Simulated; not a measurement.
The input, for the program:

```yaml
crystal:
  periodic: [false, false, false]
  atoms:
    - {symbol: Al, position_ang: [0.000000, -0.173920, 1.482405]}
    - {symbol: Al, position_ang: [0.000000, 0.173920, -1.482405]}
    - {symbol: H, position_ang: [0.000000, 1.296036, 2.586091]}
    - {symbol: H, position_ang: [0.000000, -1.296036, -2.586091]}
basis:
  gaussian: {orbitals: def2-mTZVP, fitting: {mean_field: def2-universal-jkfit}}
correlation: {active_space: {window: {electrons: 14, orbitals: 14}}}
scf: {lower_state_search: off}
```

```sh
$ dft run in.yaml --threads 1 --pin off --events-out ev --progress --plain --max-ram 2393MiB
```

(1) How does this run end?

## Answers

(1) Out of memory. The settings were drawn as a stress test.
```
these checks for a lower state are left out or cut short: stability, starts, cluster_reference, orbital_swaps, neighbouring_geometries, increment
292 factors; integrals over basis functions are off by at most 8.8e-1 eV
mean field evaluation 1: about -13194.0224 eV, gradient 9.4e0 eV
mean field evaluation 2: about -13194.6707 eV, gradient 2.8e0 eV
mean field evaluation 4: about -13194.7457 eV, gradient 2.1e-1 eV
mean field -13194.74639060 eV, -484.8979861342 hartree, gradient 1.1e-6 eV, S^2 0.000000; 0 other end points of the search recorded, 0 dependent functions left out
reference -13194.74639060 eV, -484.8979861342 hartree; 14, 14 occupied and 36, 36 virtual orbitals, 292 factors
Error: with vectors over 11778624 determinants and the model space of their search the run needs 4.03 GiB of the host's memory, and 2.33 GiB are given
refused for memory
```

Cost: the run behind this (4 atoms in its input) lasted 0.15 s of wall time on one thread of Arm Neoverse V1. The machine was shared with other jobs. The program was a development build.
